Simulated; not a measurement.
Input (B2PLYP/def2-TZVPD):

Input:
```yaml
crystal:
  periodic: [false, false, false]
  atoms:
    - {symbol: N, position_ang: [-0.00213402, 0.04214599, 0.37919140]}
    - {symbol: C, position_ang: [-0.00747060, 1.44661146, -0.18378675]}
    - {symbol: C, position_ang: [1.17873129, -0.64720590, -0.07181221]}
    - {symbol: C, position_ang: [-1.17037410, -0.66082446, -0.08351890]}
    - {symbol: H, position_ang: [0.86175233, 1.94458640, 0.29284521]}
    - {symbol: H, position_ang: [-0.88711575, 1.93444762, 0.28412978]}
    - {symbol: H, position_ang: [1.27604701, -0.62910707, -1.18225025]}
    - {symbol: H, position_ang: [1.17565772, -1.69085337, 0.27324375]}
    - {symbol: H, position_ang: [2.07028400, -0.15669671, 0.33315067]}
    - {symbol: H, position_ang: [-1.25682128, -0.64379097, -1.19487271]}
    - {symbol: H, position_ang: [-2.07154558, -0.18070831, 0.31251001]}
    - {symbol: H, position_ang: [-1.15863979, -1.70438609, 0.26161086]}
basis:
  gaussian:
    orbitals: def2-TZVPD
hamiltonian:
  xc: {name: B2PLYP}
total_charge: -1
magnetization: {spin_polarized: false}
correlation: {electrons: outside_noble_gas}
```

End of the output:

```
integrals: 0.44 GiB planned
1552 factors; integrals over basis functions are off by at most 8.4e-4 eV
mean field: 1.27 GiB planned
mean field evaluation 1: about -4716.7270 eV, gradient 3.3e1 eV
mean field evaluation 2: about -4716.7518 eV, gradient 3.3e1 eV
mean field evaluation 4: about -4719.5428 eV, gradient 7.2e0 eV
mean field evaluation 8: about -4719.6721 eV, gradient 7.2e-1 eV
mean field evaluation 16: about -4719.6738 eV, gradient 3.4e-4 eV
mean field -4719.67381656 eV, -173.4448136487 hartree, gradient 6.9e-6 eV, S^2 0.000000; 0 other end points of the search recorded, 0 dependent functions left out
4 core orbitals not correlated
reference -4719.67400900 eV, -173.4448207207 hartree; 13, 13 occupied and 203, 203 virtual orbitals, 1552 factors
second order -25.10376114 eV of doubles, -0.00000000 eV of singles
Total energy: -4726.45202451 eV, -173.6939081964 hartree
```
